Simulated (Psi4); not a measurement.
# CHFO (formyl fluoride): DLPNO-MP2/6-31G(d) (density fitting, density fitting for correlation, spherical functions, pno convergence loose, sweep point 1), part 2 of 2

Psi4 1.11.

### Step 3. The distorted shape, same level

Contents of chfo.dat:

```
memory 1600 mb

molecule geom {
  O     -2.95107002     0.55589129     2.78853089
  C     -0.09399498     0.13859251     0.04333142
  F      1.10429926    -2.06142664    -0.34270183
  H      0.67094726     1.55242891    -1.26906448
  units au
  symmetry c1
}

set {
  basis           6-31G*
  puream          true
  scf_type        df
  num_frozen_docc 3
  pno_convergence loose
}

e, wfn = energy("dlpno-mp2", return_wfn=True)
```

Run with:

```
psi4 -n 1 chfo.dat chfo.out
```

chfo.out:

```text
Psi4 1.11 release

   => Loading Basis Set <=

    Name: 6-31G*
    Role: ORBITAL
    Keyword: BASIS

         ---------------------------------------------------------
                                   SCF
                              RHF Reference
                        1 Threads,   1525 MiB Core
         ---------------------------------------------------------

  ==> Geometry <==

    Molecular point group: c1
    Full point group: C1

    Geometry (in Bohr), charge = 0, multiplicity = 1:

       Center              X                  Y                   Z               Mass
    ------------   -----------------  -----------------  -----------------  -----------------
         O           -2.395376317631     1.119308997450     2.010788822432    15.994914619570
         C            0.461698722369     0.702010217450    -0.734410647568    12.000000000000
         F            1.659992962369    -1.498008932550    -1.120443897568    18.998403162730
         H            1.226640962369     2.115846617450    -2.046806547568     1.007825032230

  Running in c1 symmetry.

  Rotational constants: A =      2.10331  B =      0.20624  C =      0.18782 [cm^-1]
  Rotational constants: A =  63055.70216  B =   6182.83611  C =   5630.72362 [MHz]
  Nuclear repulsion =   52.600456395376135

  Charge       = 0
  Multiplicity = 1
  Electrons    = 24
  Nalpha       = 12
  Nbeta        = 12

  ==> Algorithm <==

  SCF Algorithm Type is DF.
  DIIS enabled.
  MOM disabled.
  Fractional occupation disabled.
  Guess Type is SAD.
  Energy threshold   = 1.00e-08
  Density threshold  = 1.00e-08
  Integral threshold = 1.00e-12

  ==> Primary Basis <==

  Basis Set: 6-31G*
    Blend: 6-31G*
    Number of shells: 20
    Number of basis functions: 44
    Number of Cartesian functions: 47
    Spherical Harmonics?: true
    Max angular momentum: 2

   => Loading Basis Set <=

    Name: (6-31G* AUX)
    Role: JKFIT
    Keyword: DF_BASIS_SCF

  ==> Integral Setup <==

  DFHelper Memory: AOs need 0.004 GiB; user supplied 1.118 GiB.
  SCF_SUBTYPE=INCORE selected. In-core MEM_DF algorithm will be used.
  Using in-core AOs.

  ==> MemDFJK: Density-Fitted J/K Matrices <==

    J tasked:                   Yes
    K tasked:                   Yes
    wK tasked:                   No
    Memory [MiB]:              1144
    Algorithm:                 Core
    Schwarz Cutoff:           1E-12
    Mask sparsity (%):       1.0331
    Fitting Condition:        1E-10

   => Auxiliary Basis Set <=

  Basis Set: (6-31G* AUX)
    Blend: CC-PVDZ-JKFIT
    Number of shells: 81
    Number of basis functions: 233
    Number of Cartesian functions: 268
    Spherical Harmonics?: true
    Max angular momentum: 3

  Minimum eigenvalue in the overlap matrix is 2.9761828700E-02.
  Reciprocal condition number of the overlap matrix is 8.8873589006E-03.
    Using symmetric orthogonalization.

  ==> Pre-Iterations <==

  SCF Guess: Superposition of Atomic Densities via on-the-fly atomic UHF (no occupation information).

   -------------------------
    Irrep   Nso     Nmo
   -------------------------
     A         44      44
   -------------------------
    Total      44      44
   -------------------------

  ==> Iterations <==

                           Total Energy        Delta E     RMS |[F,P]|

   @DF-RHF iter SAD:  -210.97807930764003   -2.10978e+02   0.00000e+00
   @DF-RHF iter   1:  -211.80643108518171   -8.28352e-01   2.05375e-02 ADIIS/DIIS
   @DF-RHF iter   2:  -208.12157676478787    3.68485e+00   5.94289e-02 ADIIS/DIIS
   @DF-RHF iter   3:  -212.22986119807615   -4.10828e+00   1.26953e-02 ADIIS/DIIS
   @DF-RHF iter   4:  -212.39025663623681   -1.60395e-01   2.97254e-03 ADIIS/DIIS
   @DF-RHF iter   5:  -212.42733875507540   -3.70821e-02   1.73904e-03 ADIIS/DIIS
   @DF-RHF iter   6:  -212.44268253076513   -1.53438e-02   1.17182e-03 ADIIS/DIIS
   @DF-RHF iter   7:  -212.45096532533731   -8.28279e-03   2.78688e-04 ADIIS/DIIS
   @DF-RHF iter   8:  -212.45111972634231   -1.54401e-04   1.18422e-04 ADIIS/DIIS
   @DF-RHF iter   9:  -212.45114914782397   -2.94215e-05   5.05805e-05 DIIS
   @DF-RHF iter  10:  -212.45115215297622   -3.00515e-06   1.24757e-05 DIIS
   @DF-RHF iter  11:  -212.45115276643304   -6.13457e-07   5.35710e-06 DIIS
   @DF-RHF iter  12:  -212.45115290551314   -1.39080e-07   2.53088e-06 DIIS
   @DF-RHF iter  13:  -212.45115296895261   -6.34395e-08   1.97359e-06 DIIS
   @DF-RHF iter  14:  -212.45115304722597   -7.82734e-08   1.21310e-06 DIIS
   @DF-RHF iter  15:  -212.45115308707574   -3.98498e-08   3.19348e-07 DIIS
   @DF-RHF iter  16:  -212.45115308779990   -7.24157e-10   4.20450e-08 DIIS
   @DF-RHF iter  17:  -212.45115308780507   -5.17275e-12   7.18170e-09 DIIS
  Energy and wave function converged.

  ==> Post-Iterations <==

    Orbital Energies [Eh]
    ---------------------

    Doubly Occupied:

       1A    -26.390886     2A    -20.610478     3A    -11.446309
       4A     -1.695116     5A     -1.173265     6A     -0.959880
       7A     -0.786540     8A     -0.733220     9A     -0.713994
      10A     -0.480385    11A     -0.479458    12A     -0.459916

    Virtual:

      13A      0.041813    14A      0.116168    15A      0.255220
      16A      0.302063    17A      0.720371    18A      0.722555
      19A      0.803259    20A      0.847325    21A      1.061858
      22A      1.200112    23A      1.242241    24A      1.270324
      25A      1.385885    26A      1.457403    27A      1.480104
      28A      1.648163    29A      1.720093    30A      1.790306
      31A      1.830429    32A      1.982954    33A      2.079367
      34A      2.113399    35A      2.143017    36A      2.143221
      37A      2.195081    38A      2.202500    39A      2.242184
      40A      2.366734    41A      2.516923    42A      2.703369
      43A      2.763230    44A      3.308607

    Final Occupation by Irrep:
              A
    DOCC [    12 ]
    NA   [    12 ]
    NB   [    12 ]

  @DF-RHF Final Energy:  -212.45115308780507

   => Energetics <=

    Nuclear Repulsion Energy =             52.6004563953761348
    One-Electron Energy =                -398.2443211903124052
    Two-Electron Energy =                 133.1927117071312239
    Total Energy =                       -212.4511530878050678

Computation Completed

Properties will be evaluated at   0.000000,   0.000000,   0.000000 [a0]

Properties computed using the SCF density matrix

 Multipole Moments:

 ------------------------------------------------------------------------------------
     Multipole            Electronic (a.u.)      Nuclear  (a.u.)        Total (a.u.)
 ------------------------------------------------------------------------------------

 L = 1.  Multiply by 2.5417464519 to convert [e a0] to [Debye]
 Dipole X            :          1.1237772           -0.2262406            0.8975366
 Dipole Y            :         -1.4772257            1.8002995            0.3230738
 Dipole Z            :         -0.5832979           -0.4509549           -1.0342528
 Magnitude           :                                                    1.4069924

 ------------------------------------------------------------------------------------

	total time  =          1 seconds =       0.02 minutes

  //>>>>>>>>>>>>>>>>>>>>>>>>>>>>>>>>>>>//
  //             DLPNO-MP2             //
  //<<<<<<<<<<<<<<<<<<<<<<<<<<<<<<<<<<<//

   => Loading Basis Set <=

    Name: (6-31G* AUX)
    Role: RIFIT
    Keyword: DF_BASIS_MP2

   --------------------------------------------
                     DLPNO-MP2
   --------------------------------------------

  DLPNO convergence set to LOOSE.

  Detailed DLPNO thresholds and cutoffs:
    T_CUT_DO     = 2.000e-02
    T_CUT_PNO    = 1.000e-07
    T_CUT_DO_IJ  = 1.000e-05
    T_CUT_PRE    = 1.000e-06
    T_CUT_DO_PRE = 3.000e-02
    T_CUT_MKN    = 1.000e-03
    T_CUT_CLMO   = 1.000e-04
    T_CUT_CPAO   = 1.000e-04
    S_CUT        = 1.000e-08
    F_CUT        = 1.000e-05

  ==> Boys Localizer <==

    Convergence =   1.000E-12
    Maxiter     =        1000

    Iteration                   Metric       Residual
    @Boys    0   5.2325271591981604E+01              -
    @Boys    1   6.3376775806765778E+01   2.112078E-01
    @Boys    2   6.4985720687098848E+01   2.538698E-02
    @Boys    3   6.5022313785222181E+01   5.630944E-04
    @Boys    4   6.5030234246507433E+01   1.218114E-04
    @Boys    5   6.5031782060668078E+01   2.380145E-05
    @Boys    6   6.5032386570574118E+01   9.295607E-06
    @Boys    7   6.5032853581017804E+01   7.181198E-06
    @Boys    8   6.5033033858776918E+01   2.772103E-06
    @Boys    9   6.5033250915364334E+01   3.337636E-06
    @Boys   10   6.5033512271755612E+01   4.018812E-06
    @Boys   11   6.5033722759667171E+01   3.236607E-06
    @Boys   12   6.5034084843649126E+01   5.567634E-06
    @Boys   13   6.5034361459029356E+01   4.253391E-06
    @Boys   14   6.5034729362374890E+01   5.657061E-06
    @Boys   15   6.5035131962523664E+01   6.190541E-06
    @Boys   16   6.5035510155869574E+01   5.815216E-06
    @Boys   17   6.5035786652725278E+01   4.251475E-06
    @Boys   18   6.5036143600669050E+01   5.488485E-06
    @Boys   19   6.5036581503698073E+01   6.733226E-06
    @Boys   20   6.5036948062072497E+01   5.636188E-06
    @Boys   21   6.5037158587258332E+01   3.237009E-06
    @Boys   22   6.5037421047830549E+01   4.035548E-06
    @Boys   23   6.5037583204709236E+01   2.493286E-06
    @Boys   24   6.5037691033803085E+01   1.657951E-06
    @Boys   25   6.5037819609946595E+01   1.976948E-06
    @Boys   26   6.5037897103443342E+01   1.191514E-06
    @Boys   27   6.5037958097756544E+01   9.378273E-07
[... 960 lines of this table left out ...]
    @Boys  988   6.5038441940660135E+01   1.029421E-09
    @Boys  989   6.5038442013925049E+01   1.126486E-09
    @Boys  990   6.5038442095012243E+01   1.246758E-09
    @Boys  991   6.5038442182090535E+01   1.338874E-09
    @Boys  992   6.5038442239349180E+01   8.803816E-10
    @Boys  993   6.5038442291336622E+01   7.993341E-10
    @Boys  994   6.5038442356871570E+01   1.007634E-09
    @Boys  995   6.5038442410014170E+01   8.170952E-10
    @Boys  996   6.5038442483531071E+01   1.130361E-09
    @Boys  997   6.5038442570947737E+01   1.344077E-09
    @Boys  998   6.5038442649856137E+01   1.213258E-09
    @Boys  999   6.5038442703175420E+01   8.198118E-10
    @Boys 1000   6.5038442765527719E+01   9.586991E-10

    Boys Localizer failed.

  ==> Forming Local MO Domains <==

    Auxiliary BFs per Local MO:
      Average =  136 AUX BFs (2 atoms)
      Min     =  112 AUX BFs (2 atoms)
      Max     =  182 AUX BFs (4 atoms)

    Projected AOs per Local MO:
      Average =   44 PAOs (4 atoms)
      Min     =   44 PAOs (4 atoms)
      Max     =   44 PAOs (4 atoms)

    Local MOs per Local MO:
      Average =    9 LMOs
      Min     =    9 LMOs
      Max     =    9 LMOs

    Screened 0 of 81 LMO pairs (0.00 %)
             0 pairs met overlap criteria
             9 pairs met energy criteria

    Screened LMO pair energy =  0.000000000000

  ==> Merging LMO Domains into LMO Pair Domains <==

    Auxiliary BFs per Local MO pair:
      Average =  165 AUX BFs (3 atoms)
      Min     =  112 AUX BFs (2 atoms)
      Max     =  182 AUX BFs (4 atoms)

    Local MOs per Local MO pair:
      Average =    9 LMOs
      Min     =    9 LMOs
      Max     =    9 LMOs

    Projected AOs per Local MO pair:
      Average =   44 PAOs (4 atoms)
      Min     =   44 PAOs (4 atoms)
      Max     =   44 PAOs (4 atoms)

    Coefficient sparsity in AO -> LMO transform:   0.00 %
    Coefficient sparsity in AO -> PAO transform:   0.00 %
    Coefficient sparsity in combined transforms:   0.00 %

    Storing transformed LMO/PAO integrals in sparse format.
    Required memory: 0.001 GiB (0.00 % reduction from dense format)

  ==> Transforming 3-Index Integrals to LMO/PAO basis <==

  ==> Forming Pair Natural Orbitals <==

    Natural Orbitals per Local MO pair:
      Avg:  23 NOs
      Min:  11 NOs
      Max:  32 NOs

    PNO truncation energy = -0.000031552140

  ==> Local MP2 <==

    E_CONVERGENCE = 1.00e-06
    R_CONVERGENCE = 1.00e-06

                     Corr. Energy    Delta E     Max R
  @LMP2 iter   0:  -0.410865448905 -4.109e-01  2.665e-03
  @LMP2 iter   1:  -0.417934569502 -7.069e-03  1.184e-03
  @LMP2 iter   2:  -0.418796244242 -8.617e-04  2.921e-04
  @LMP2 iter   3:  -0.418862784366 -6.654e-05  4.481e-05
  @LMP2 iter   4:  -0.418864460936 -1.677e-06  4.153e-06
  @LMP2 iter   5:  -0.418864520144 -5.921e-08  1.409e-06
  @LMP2 iter   6:  -0.418864523816 -3.671e-09  2.983e-07

  Total DLPNO-MP2 Correlation Energy:  -0.418896075956
    MP2 Correlation Energy:            -0.418864523816
    LMO Truncation Correction:          0.000000000000
    PNO Truncation Correction:         -0.000031552140

	total time  =          0 seconds =       0.00 minutes

    Psi4 run time: 0:00:01.00
```

It took 1.9 s on 1 thread of Intel Xeon Platinum 8488C (Sapphire Rapids), shared host; peak memory 0.2 GiB.

### Step 4. Outcome

The summary covers parts 1 to 2.

At DLPNO-MP2/6-31G* (density fitting, density fitting for correlation, spherical functions, pno convergence loose, sweep point 1), 3 core orbitals frozen:

```
                                                         quantity          value
                                        first shape: total energy  -213.21118 Eh
                 first shape: HOMO energy (Hartree–Fock orbitals)      -13.79 eV
                 first shape: LUMO energy (Hartree–Fock orbitals)        4.21 eV
               first shape: HOMO–LUMO gap (Hartree–Fock orbitals)       18.00 eV
         first shape: correlation energy (3 core orbitals frozen)     -466.6 mEh
                                    distorted shape: total energy  -212.87005 Eh
             distorted shape: HOMO energy (Hartree–Fock orbitals)      -12.51 eV
             distorted shape: LUMO energy (Hartree–Fock orbitals)        1.14 eV
           distorted shape: HOMO–LUMO gap (Hartree–Fock orbitals)       13.65 eV
     distorted shape: correlation energy (3 core orbitals frozen)     -418.9 mEh
energy change with the O1–C2 bond stretched from 1.171 to 2.108 Å       9.283 eV
```

With the O1–C2 bond stretched from 1.171 to 2.108 Å the energy rises by 9.28 eV (896 kJ/mol). The first shape isn't relaxed at this level, so the change isn't measured from a minimum. A restricted reference can't describe the breaking bond well at this length.
